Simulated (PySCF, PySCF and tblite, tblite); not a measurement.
# C₅H₁₀O: a path driven as ring inversion, and NMR exchange, part 2 of 3

PySCF and tblite. Atoms count from 0. Earlier steps stand in the parts before.

## 15. DFT refinement, minimum 2: PBE0-D3(BJ)/def2-SVP

Job settings and geometry (Å):

```
{"job": {"xc": "PBE0", "basis": "def2-SVP", "kind": "refine"}, "charge": 0, "multiplicity": 1}
C     -0.660560    -1.060254    -0.196340
C      0.747835    -0.996561     0.386794
C      1.517967     0.136941    -0.311929
O      0.661224     1.100740    -0.886760
C     -0.415864     1.428397    -0.041531
C     -1.392374     0.246468     0.121912
H     -1.210331    -1.910644     0.208315
H     -0.587731    -1.182452    -1.278601
H      1.272516    -1.941258     0.244516
H      0.681879    -0.805756     1.460038
H      2.201343     0.625915     0.401192
H      2.107628    -0.248351    -1.147066
H     -0.906960     2.284531    -0.507936
H     -0.030665     1.743661     0.940249
H     -1.768680     0.226777     1.145993
H     -2.243893     0.361296    -0.549030
```

The log of the run:

```text
step      E/eV     max force
  0     -7381.25383   0.6878
  1     -7381.28252   0.1282
  2     -7381.28355   0.0275
  3     -7381.28366   0.0510
  4     -7381.28382   0.0298
  5     -7381.28389   0.0045
```

Wall time 53 s (1 thread of Arm Neoverse V2, shared host); peak memory 0.59 GiB.

Relaxing gained 0.030 eV and moved the atoms by 0.08 Å on average (rms).

**DFT refinement, saddle of leg 3: PBE0-D3(BJ)/def2-SVP**

Job settings and geometry (Å):

```
{"job": {"xc": "PBE0", "basis": "def2-SVP", "kind": "refine"}, "charge": 0, "multiplicity": 1}
C     -0.733335    -1.039412     0.211476
C      0.811109    -1.046544     0.167551
C      1.517499     0.232035    -0.343600
O      0.739615     1.399737    -0.531014
C     -0.469385     1.426161     0.185394
C     -1.350133     0.270847    -0.273122
H     -1.050635    -1.205610     1.243186
H     -1.124529    -1.866503    -0.382679
H      1.147212    -1.875105    -0.456255
H      1.175914    -1.247951     1.175807
H      2.332918     0.477401     0.354774
H      1.970291     0.040448    -1.321856
H     -0.920253     2.392695    -0.050135
H     -0.291487     1.369818     1.270171
H     -2.363840     0.376168     0.114108
H     -1.390962     0.295813    -1.363806
```

The log of the run:

```text
step      E/eV     max force
  0     -7381.00735   0.7679
  1     -7381.04081   0.1879
  2     -7381.04473   0.1551
  3     -7381.04890   0.1469
  4     -7381.05322   0.1792
  5     -7381.05445   0.2778
  6     -7381.04529   0.5831
  7     -7381.05784   0.0883
  8     -7381.05836   0.0403
  9     -7381.05883   0.1444
 10     -7381.05907   0.0136
```

Run time: 1.7 min. Hardware: 1 thread of Arm Neoverse V2, shared host; peak memory 0.61 GiB.

Gain 0.052 eV; displacement 0.23 Å root mean square.

## 16. Shieldings, start: PBE0/pcSseg-1

Job settings and geometry (Å):

```
{"job": {"kind": "nmr", "xc": "PBE0", "basis": "pcSseg-1", "pop": false}, "charge": 0, "multiplicity": 1}
C     -0.675515    -1.030030    -0.186252
C      0.762081    -1.092308     0.320273
C      1.514934     0.167970    -0.080245
O      0.864988     1.329629     0.365990
C     -0.431678     1.456772    -0.156899
C     -1.319619     0.285992     0.238429
H     -1.259767    -1.890918     0.176190
H     -0.674570    -1.094101    -1.289947
H      1.285231    -1.981408    -0.068495
H      0.765118    -1.168911     1.421174
H      2.525828     0.184956     0.354304
H      1.627844     0.196818    -1.186175
H     -0.388591     1.531759    -1.265585
H     -0.833043     2.408809     0.221989
H     -1.451296     0.298703     1.334033
H     -2.319543     0.405213    -0.210195
```

The log of the run:

```text
coarse grid: 12720 points
cycle   1  E = -271.3043247999  dE =  6.843e-01  |g| = 5.613e-01  |ddm| = 3.366e+00
cycle   2  E = -271.2503528867  dE =  5.397e-02  |g| = 7.896e-01  |ddm| = 1.244e+00
cycle   3  E = -271.3684441473  dE = -1.181e-01  |g| = 7.653e-02  |ddm| = 8.148e-01
cycle   4  E = -271.3693497850  dE = -9.056e-04  |g| = 3.252e-02  |ddm| = 7.257e-02
cycle   5  E = -271.3695859701  dE = -2.362e-04  |g| = 7.387e-03  |ddm| = 3.068e-02
cycle   6  E = -271.3695972491  dE = -1.128e-05  |g| = 9.602e-04  |ddm| = 6.803e-03
cycle   7  E = -271.3695974471  dE = -1.980e-07  |g| = 3.026e-04  |ddm| = 9.528e-04
final grid: 120968 points
cycle   8  E = -271.4173374060  dE = -3.363e-05  |g| = 1.108e-02  |ddm| = 2.703e-02
cycle   9  E = -271.4173126253  dE =  2.478e-05  |g| = 1.601e-02  |ddm| = 1.833e-02
cycle  10  E = -271.4173625724  dE = -4.995e-05  |g| = 1.063e-03  |ddm| = 1.107e-02
cycle  11  E = -271.4173628093  dE = -2.369e-07  |g| = 2.384e-04  |ddm| = 1.189e-03
cycle  12  E = -271.4173628205  dE = -1.117e-08  |g| = 3.976e-05  |ddm| = 2.371e-04
cycle  13  E = -271.4173628208  dE = -3.257e-10  |g| = 1.108e-05  |ddm| = 5.254e-05
converged SCF energy = -271.4173628208

GIAO shielding tensors (ppm)
atom      isotropic    diamagn.    paramagn.     s11        s22        s33       span
  0 C      158.504     246.588     -88.083    152.261    157.679    165.573     13.312
  1 C      155.803     248.127     -92.324    146.590    156.617    164.202     17.612
  2 C      114.948     243.867    -128.918     91.181    101.302    152.362     61.181
  3 O      285.138     395.183    -110.045    228.606    295.542    331.265    102.658
  4 C      114.947     243.863    -128.916     91.183    101.305    152.352     61.169
  5 C      155.802     248.128     -92.325    146.589    156.617    164.201     17.611
  6 H       29.609      29.658      -0.049     25.161     27.236     36.431     11.271
  7 H       30.022      30.612      -0.590     26.698     28.050     35.318      8.619
  8 H       30.153      29.663       0.491     26.166     27.585     36.709     10.544
  9 H       29.763      30.220      -0.458     26.301     27.765     35.222      8.921
 10 H       27.443      28.349      -0.906     23.075     26.493     32.761      9.686
 11 H       28.099      29.494      -1.395     23.478     27.671     33.148      9.670
 12 H       28.099      29.493      -1.394     23.478     27.671     33.148      9.670
 13 H       27.443      28.348      -0.904     23.075     26.493     32.761      9.686
 14 H       29.763      30.219      -0.457     26.302     27.765     35.222      8.921
 15 H       30.153      29.661       0.492     26.165     27.585     36.709     10.544
```

Wall time 12 s (1 thread of Arm Neoverse V2, shared host); peak memory 0.75 GiB.

Key values: HOMO -7.15 eV, LUMO 1.50 eV; dipole 1.43 D.

## 17. Shieldings, saddle of leg 3: PBE0/pcSseg-1

Job settings and geometry (Å):

```
{"job": {"kind": "nmr", "xc": "PBE0", "basis": "pcSseg-1", "pop": false}, "charge": 0, "multiplicity": 1}
C     -0.729503    -1.067017     0.117095
C      0.817272    -1.053461     0.181826
C      1.530513     0.229179    -0.309932
O      0.683707     1.251309    -0.760744
C     -0.425604     1.437476     0.074790
C     -1.396553     0.294962    -0.140555
H     -1.104098    -1.481237     1.065555
H     -1.059343    -1.775399    -0.656852
H      1.204028    -1.914506    -0.382890
H      1.124469    -1.230645     1.223016
H      2.172630     0.619741     0.507294
H      2.197934     0.000615    -1.154520
H     -0.880549     2.402060    -0.196678
H     -0.112172     1.509251     1.138692
H     -2.295854     0.418267     0.483595
H     -1.726877     0.359405    -1.189693
```

The log of the run:

```text
coarse grid: 12720 points
cycle   1  E = -271.2875349942  dE =  6.538e-01  |g| = 5.586e-01  |ddm| = 3.380e+00
cycle   2  E = -271.2351269580  dE =  5.241e-02  |g| = 7.834e-01  |ddm| = 1.193e+00
cycle   3  E = -271.3503629660  dE = -1.152e-01  |g| = 7.541e-02  |ddm| = 7.736e-01
cycle   4  E = -271.3512491721  dE = -8.862e-04  |g| = 3.135e-02  |ddm| = 6.995e-02
cycle   5  E = -271.3514702567  dE = -2.211e-04  |g| = 7.224e-03  |ddm| = 2.959e-02
cycle   6  E = -271.3514812024  dE = -1.095e-05  |g| = 9.298e-04  |ddm| = 6.866e-03
cycle   7  E = -271.3514813878  dE = -1.853e-07  |g| = 2.967e-04  |ddm| = 9.086e-04
final grid: 120968 points
cycle   8  E = -271.3998497765  dE = -2.860e-05  |g| = 1.182e-02  |ddm| = 2.603e-02
cycle   9  E = -271.3998218999  dE =  2.788e-05  |g| = 1.706e-02  |ddm| = 1.898e-02
cycle  10  E = -271.3998779414  dE = -5.604e-05  |g| = 1.114e-03  |ddm| = 1.155e-02
cycle  11  E = -271.3998782030  dE = -2.615e-07  |g| = 2.413e-04  |ddm| = 1.218e-03
cycle  12  E = -271.3998782148  dE = -1.182e-08  |g| = 3.840e-05  |ddm| = 2.432e-04
cycle  13  E = -271.3998782151  dE = -2.898e-10  |g| = 1.210e-05  |ddm| = 5.021e-05
converged SCF energy = -271.3998782151

GIAO shielding tensors (ppm)
atom      isotropic    diamagn.    paramagn.     s11        s22        s33       span
  0 C      169.882     243.829     -73.947    157.555    174.399    177.694     20.139
  1 C      170.122     247.350     -77.229    158.134    173.686    178.545     20.411
  2 C      120.236     240.223    -119.987     93.409    101.698    165.601     72.192
  3 O      310.157     395.087     -84.930    246.148    315.216    369.107    122.960
  4 C      120.058     245.129    -125.071     98.510    105.837    155.828     57.319
  5 C      161.184     246.413     -85.229    150.892    164.911    167.747     16.855
  6 H       29.616      29.619      -0.003     24.206     28.639     36.003     11.797
  7 H       29.571      29.461       0.110     24.125     28.313     36.275     12.150
  8 H       29.826      29.688       0.139     24.971     28.240     36.268     11.297
  9 H       29.967      30.343      -0.376     25.244     28.492     36.165     10.922
 10 H       27.534      28.553      -1.019     21.838     27.732     33.032     11.194
 11 H       27.369      28.260      -0.891     22.653     26.790     32.663     10.010
 12 H       27.761      28.541      -0.779     23.436     26.540     33.308      9.873
 13 H       28.355      29.946      -1.591     24.404     27.219     33.441      9.037
 14 H       30.069      29.433       0.636     25.580     27.968     36.659     11.079
 15 H       29.624      29.707      -0.083     25.315     28.046     35.511     10.196
```

It took 12 s on 1 thread of Arm Neoverse V2, shared host; peak memory 0.75 GiB.

This run: HOMO -7.02 eV, LUMO 1.16 eV; dipole 1.47 D.

## 18. Single-point energy, saddle of leg 1: PBE0/pcSseg-1

Job settings and geometry (Å):

```
{"job": {"kind": "sp", "xc": "PBE0", "basis": "pcSseg-1", "pop": false}, "charge": 0, "multiplicity": 1}
C     -0.667065    -1.012125    -0.259990
C      0.731801    -1.083411     0.330520
C      1.574216     0.108918    -0.122658
O      0.868497     1.273023    -0.474445
C     -0.493667     1.490405    -0.201758
C     -1.295225     0.272252     0.256048
H     -1.263403    -1.887616     0.039808
H     -0.627129    -1.012730    -1.364008
H      1.252962    -2.013604     0.054686
H      0.636313    -1.093277     1.430200
H      2.324093     0.354315     0.654292
H      2.144896    -0.179957    -1.024042
H     -0.931257     1.871831    -1.142287
H     -0.594277     2.305627     0.540808
H     -1.321611     0.218946     1.358284
H     -2.339143     0.387404    -0.075457
```

The log of the run:

```text
coarse grid: 12720 points
cycle   1  E = -271.2860578307  dE =  6.790e-01  |g| = 5.703e-01  |ddm| = 3.365e+00
cycle   2  E = -271.2348828766  dE =  5.117e-02  |g| = 7.893e-01  |ddm| = 1.284e+00
cycle   3  E = -271.3508987181  dE = -1.160e-01  |g| = 7.325e-02  |ddm| = 8.258e-01
cycle   4  E = -271.3517278872  dE = -8.292e-04  |g| = 3.089e-02  |ddm| = 6.897e-02
cycle   5  E = -271.3519417498  dE = -2.139e-04  |g| = 7.305e-03  |ddm| = 3.077e-02
cycle   6  E = -271.3519529065  dE = -1.116e-05  |g| = 8.496e-04  |ddm| = 6.663e-03
cycle   7  E = -271.3519530624  dE = -1.560e-07  |g| = 2.686e-04  |ddm| = 8.455e-04
final grid: 120968 points
cycle   8  E = -271.4000942800  dE = -3.233e-05  |g| = 1.126e-02  |ddm| = 2.724e-02
cycle   9  E = -271.4000700275  dE =  2.425e-05  |g| = 1.606e-02  |ddm| = 1.933e-02
cycle  10  E = -271.4001201683  dE = -5.014e-05  |g| = 1.036e-03  |ddm| = 1.176e-02
cycle  11  E = -271.4001203898  dE = -2.216e-07  |g| = 2.572e-04  |ddm| = 1.232e-03
cycle  12  E = -271.4001204031  dE = -1.330e-08  |g| = 3.933e-05  |ddm| = 2.473e-04
cycle  13  E = -271.4001204034  dE = -2.980e-10  |g| = 1.375e-05  |ddm| = 4.487e-05
converged SCF energy = -271.4001204034
```

Wall time 6.1 s (1 thread of Arm Neoverse V2, shared host); peak memory 0.59 GiB.

In short: HOMO -6.78 eV, LUMO 1.29 eV; dipole 1.64 D.

Single-point energy, minimum 1: PBE0/pcSseg-1:

Job settings and geometry (Å):

```
{"job": {"kind": "sp", "xc": "PBE0", "basis": "pcSseg-1", "pop": false}, "charge": 0, "multiplicity": 1}
C     -0.733148    -1.016846    -0.174408
C      0.759676    -1.193505     0.127176
C      1.469543     0.165193     0.043962
O      0.818786     1.015018    -0.863047
C     -0.433981     1.449669    -0.390714
C     -1.204341     0.338657     0.335826
H     -1.321107    -1.834935     0.268810
H     -0.898409    -1.065364    -1.263227
H      1.204341    -1.905895    -0.584849
H      0.904333    -1.620411     1.133821
H      1.518974     0.639978     1.045714
H      2.506296     0.056248    -0.306604
H     -0.988967     1.783547    -1.281658
H     -0.311545     2.332443     0.270649
H     -1.033255     0.395924     1.424661
H     -2.286769     0.474924     0.187214
```

The log of the run:

```text
coarse grid: 12720 points
cycle   1  E = -271.2952198472  dE =  6.698e-01  |g| = 5.613e-01  |ddm| = 3.375e+00
cycle   2  E = -271.2413261936  dE =  5.389e-02  |g| = 7.895e-01  |ddm| = 1.266e+00
cycle   3  E = -271.3589051669  dE = -1.176e-01  |g| = 7.428e-02  |ddm| = 8.379e-01
cycle   4  E = -271.3597485229  dE = -8.434e-04  |g| = 3.195e-02  |ddm| = 7.265e-02
cycle   5  E = -271.3599770492  dE = -2.285e-04  |g| = 7.189e-03  |ddm| = 3.076e-02
cycle   6  E = -271.3599876999  dE = -1.065e-05  |g| = 1.011e-03  |ddm| = 6.694e-03
cycle   7  E = -271.3599879244  dE = -2.245e-07  |g| = 2.875e-04  |ddm| = 1.006e-03
final grid: 120968 points
cycle   8  E = -271.4078648022  dE = -2.951e-05  |g| = 1.099e-02  |ddm| = 2.684e-02
cycle   9  E = -271.4078406418  dE =  2.416e-05  |g| = 1.586e-02  |ddm| = 1.862e-02
cycle  10  E = -271.4078892980  dE = -4.866e-05  |g| = 1.028e-03  |ddm| = 1.128e-02
cycle  11  E = -271.4078895177  dE = -2.197e-07  |g| = 2.486e-04  |ddm| = 1.226e-03
cycle  12  E = -271.4078895302  dE = -1.249e-08  |g| = 4.082e-05  |ddm| = 2.534e-04
cycle  13  E = -271.4078895305  dE = -3.322e-10  |g| = 1.111e-05  |ddm| = 5.038e-05
converged SCF energy = -271.4078895305
```

Wall time 6.1 s (1 thread of Arm Neoverse V2, shared host); peak memory 0.59 GiB.

In short: HOMO -7.06 eV, LUMO 1.33 eV; dipole 1.46 D.

## 19. Single-point energy, saddle of leg 2: PBE0/pcSseg-1

Job settings and geometry (Å):

```
{"job": {"kind": "sp", "xc": "PBE0", "basis": "pcSseg-1", "pop": false}, "charge": 0, "multiplicity": 1}
C     -0.689750    -1.041294    -0.205201
C      0.751513    -1.106251     0.287842
C      1.514088     0.158495    -0.165421
O      0.704089     1.019763    -0.920993
C     -0.424135     1.454530    -0.209182
C     -1.323291     0.276449     0.227616
H     -1.269800    -1.894686     0.178537
H     -0.704824    -1.111917    -1.304485
H      1.246691    -2.015117    -0.087622
H      0.754824    -1.180622     1.388071
H      1.923968     0.700952     0.711690
H      2.364236    -0.100014    -0.812832
H     -0.961599     2.136807    -0.883743
H     -0.106205     2.049284     0.672167
H     -1.446948     0.276697     1.323703
H     -2.332859     0.376924    -0.200148
```

The log of the run:

```text
coarse grid: 12720 points
cycle   1  E = -271.2948147240  dE =  6.616e-01  |g| = 5.581e-01  |ddm| = 3.375e+00
cycle   2  E = -271.2409426137  dE =  5.387e-02  |g| = 7.867e-01  |ddm| = 1.278e+00
cycle   3  E = -271.3577464694  dE = -1.168e-01  |g| = 7.590e-02  |ddm| = 8.507e-01
cycle   4  E = -271.3586311150  dE = -8.846e-04  |g| = 3.242e-02  |ddm| = 7.554e-02
cycle   5  E = -271.3588672550  dE = -2.361e-04  |g| = 7.049e-03  |ddm| = 3.115e-02
cycle   6  E = -271.3588774755  dE = -1.022e-05  |g| = 1.010e-03  |ddm| = 6.493e-03
cycle   7  E = -271.3588776992  dE = -2.237e-07  |g| = 2.850e-04  |ddm| = 9.928e-04
final grid: 120968 points
cycle   8  E = -271.4068954589  dE = -2.787e-05  |g| = 1.136e-02  |ddm| = 2.660e-02
cycle   9  E = -271.4068694992  dE =  2.596e-05  |g| = 1.639e-02  |ddm| = 1.942e-02
cycle  10  E = -271.4069218875  dE = -5.239e-05  |g| = 1.097e-03  |ddm| = 1.182e-02
cycle  11  E = -271.4069221401  dE = -2.526e-07  |g| = 2.250e-04  |ddm| = 1.276e-03
cycle  12  E = -271.4069221500  dE = -9.942e-09  |g| = 3.758e-05  |ddm| = 2.165e-04
cycle  13  E = -271.4069221503  dE = -2.744e-10  |g| = 1.179e-05  |ddm| = 4.824e-05
converged SCF energy = -271.4069221503
```

It took 6.1 s on 1 thread of Arm Neoverse V2, shared host; peak memory 0.59 GiB.

Key values: HOMO -7.16 eV, LUMO 1.28 eV; dipole 1.34 D.

**Single-point energy, minimum 2: PBE0/pcSseg-1**

Job settings and geometry (Å):

```
{"job": {"kind": "sp", "xc": "PBE0", "basis": "pcSseg-1", "pop": false}, "charge": 0, "multiplicity": 1}
C     -0.657443    -1.068020    -0.169647
C      0.757125    -0.972604     0.386882
C      1.514764     0.145101    -0.342547
O      0.652107     1.126214    -0.866680
C     -0.411949     1.423664    -0.002040
C     -1.400024     0.251248     0.073407
H     -1.204211    -1.912579     0.276627
H     -0.602099    -1.266786    -1.252520
H      1.300677    -1.924220     0.280618
H      0.707821    -0.765268     1.469789
H      2.262976     0.610285     0.332346
H      2.063095    -0.262202    -1.206690
H     -0.895256     2.332359    -0.389710
H     -0.026457     1.672747     1.008251
H     -1.886338     0.246366     1.063330
H     -2.201453     0.373145    -0.671599
```

The log of the run:

```text
coarse grid: 12720 points
cycle   1  E = -271.2948901245  dE =  6.696e-01  |g| = 5.613e-01  |ddm| = 3.375e+00
cycle   2  E = -271.2410072298  dE =  5.388e-02  |g| = 7.895e-01  |ddm| = 1.266e+00
cycle   3  E = -271.3585847896  dE = -1.176e-01  |g| = 7.427e-02  |ddm| = 8.378e-01
cycle   4  E = -271.3594277462  dE = -8.430e-04  |g| = 3.195e-02  |ddm| = 7.263e-02
cycle   5  E = -271.3596563081  dE = -2.286e-04  |g| = 7.186e-03  |ddm| = 3.077e-02
cycle   6  E = -271.3596669485  dE = -1.064e-05  |g| = 1.009e-03  |ddm| = 6.690e-03
cycle   7  E = -271.3596671721  dE = -2.236e-07  |g| = 2.877e-04  |ddm| = 1.005e-03
final grid: 120968 points
cycle   8  E = -271.4078739441  dE = -2.691e-05  |g| = 1.114e-02  |ddm| = 2.545e-02
cycle   9  E = -271.4078490316  dE =  2.491e-05  |g| = 1.608e-02  |ddm| = 1.875e-02
cycle  10  E = -271.4078990749  dE = -5.004e-05  |g| = 1.036e-03  |ddm| = 1.143e-02
cycle  11  E = -271.4078992994  dE = -2.245e-07  |g| = 2.352e-04  |ddm| = 1.210e-03
cycle  12  E = -271.4078993105  dE = -1.105e-08  |g| = 3.763e-05  |ddm| = 2.348e-04
cycle  13  E = -271.4078993107  dE = -2.735e-10  |g| = 1.131e-05  |ddm| = 4.525e-05
converged SCF energy = -271.4078993107
```

Wall time 6.2 s (1 thread of Arm Neoverse V2, shared host); peak memory 0.59 GiB.

This run: HOMO -7.06 eV, LUMO 1.33 eV; dipole 1.46 D.

## 20. Barriers, rates and exchange

Job settings and geometry (Å):

```
{"job": {"smiles": "C1CCOCC1", "charge": 0, "mult": 1, "motion": "ring", "what": "6-membered ring", "atoms": [0, 1, 2, 3, 4, 5], "ring": [0, 1, 2, 3, 4, 5], "study": "path", "level": {"kind": "nmr", "xc": "PBE0", "basis": "pcSseg-1"}, "fields": [200, 400, 600], "first": 3, "seed": 857, "refine": {"xc": "PBE0", "basis": "def2-SVP"}, "kind": "path"}, "charge": 0, "multiplicity": 1}
C     -0.673559    -1.028353    -0.206557
C      0.753670    -1.093112     0.333738
C      1.512410     0.165988    -0.088125
O      0.872683     1.340556     0.355675
C     -0.432049     1.453259    -0.164696
C     -1.317862     0.278329     0.252258
H     -1.253695    -1.883480     0.145077
H     -0.651540    -1.060049    -1.299200
H      1.272906    -1.975673    -0.042125
H      0.728474    -1.142075     1.423967
H      2.511551     0.188496     0.352353
H      1.606914     0.186695    -1.186436
H     -0.389829     1.508849    -1.265069
H     -0.824061     2.396804     0.221006
H     -1.412681     0.275529     1.339780
H     -2.310931     0.397181    -0.183057
```

The log of the run:

```text
stationary points (kcal/mol above the start)
  n  kind          group   xTB      DFT    lowest mode
  0  minimum      Cs       0.00     0.00     227.0
  1  saddle       Cs       9.54    10.91    -256.5
  2  intermediate C1       4.87     5.94      86.2
  3  saddle       Cs       5.10     6.58     -66.9
  4  intermediate C1       4.87     5.93      85.9
  5  saddle       C1       9.96    11.10    -225.0
  6  minimum      Cs       0.00     0.00     226.7

GFN2-xTB energies: T/K, barrier G, reaction G (kcal/mol), k forward, k back (1/s)
 150.00     9.45    -0.00      0.178      0.176
 200.00     9.39    -0.00        662        654
 250.00     9.36    -0.01   8.89e+04    8.8e+04
 298.15     9.35    -0.01   2.06e+06   2.04e+06
 350.00     9.36    -0.01   2.28e+07   2.26e+07
 400.00     9.40    -0.01   1.26e+08   1.25e+08
 500.00     9.52    -0.01   1.35e+09   1.34e+09

PBE0-D3(BJ)/def2-SVP energies: T/K, barrier G, reaction G (kcal/mol), k forward, k back (1/s)
 150.00    10.74    -0.00    0.00263     0.0026
 200.00    10.68    -0.00         30       29.6
 250.00    10.65    -0.01   7.81e+03   7.73e+03
 298.15    10.64    -0.01   2.76e+05   2.73e+05
 350.00    10.65    -0.01   4.18e+06   4.14e+06
 400.00    10.69    -0.01    2.9e+07   2.87e+07
 500.00    10.81    -0.01   4.22e+08   4.18e+08

PBE0/pcSseg-1 + D3(BJ) energies: T/K, barrier G, reaction G (kcal/mol), k forward, k back (1/s)
 150.00    10.58    -0.00    0.00326    0.00321
 200.00    10.53    -0.00       31.1       30.7
 250.00    10.49    -0.01   7.46e+03   7.39e+03
 298.15    10.49    -0.01   2.54e+05   2.51e+05
 350.00    10.50    -0.01   3.77e+06   3.74e+06
 400.00    10.53    -0.01    2.6e+07   2.58e+07
 500.00    10.66    -0.01   3.78e+08   3.75e+08
```

Barriers by level (kcal/mol; entropies in cal/(mol K)). Zero-point and thermal terms come from xTB in every row. ΔG‡ leaves symmetry out; the rate counts equivalent paths (a factor of 2 or 4) and all 3 saddles; effective ΔG‡, where given, is the barrier that would give that rate by Eyring's equation alone:

```csv
level,ΔE‡,with zero-point,ΔH‡,ΔS‡,ΔG‡ (298 K),ΔE of reaction,k at 298 K (1/s),effective ΔG‡
GFN2-xTB,9.96,9.67,9.62,0.9,9.35,0.00,2.1e+06,8.84
PBE0-D3(BJ)/def2-SVP,11.25,10.96,10.91,0.9,10.64,0.00,2.8e+05,10.03
PBE0/pcSseg-1 + D3(BJ),11.10,10.81,10.75,0.9,10.49,0.00,2.5e+05,10.08
```

Sites that the driver pairs across this motion, and where their lines would merge (no couplings; faster rotations or exchange between molecules can average them sooner):

```csv
nucleus,sites: shielding (ppm),proton frequency (MHz),spread (Hz),coalescence (K),lines at 298 K
$^{1}$H,"H10, H13: 27.44; H11, H12: 28.10",200,131,218,1
$^{1}$H,"H10, H13: 27.44; H11, H12: 28.10",400,262,224,1
$^{1}$H,"H10, H13: 27.44; H11, H12: 28.10",600,393,228,1
$^{1}$H,H6: 29.61; H7: 30.02,200,83,214,1
$^{1}$H,H6: 29.61; H7: 30.02,400,165,220,1
$^{1}$H,H6: 29.61; H7: 30.02,600,248,223,1
$^{1}$H,"H8, H15: 30.15; H9, H14: 29.76",200,78,213,1
$^{1}$H,"H8, H15: 30.15; H9, H14: 29.76",400,156,219,1
$^{1}$H,"H8, H15: 30.15; H9, H14: 29.76",600,234,223,1
```

[end of part 2 of 3]
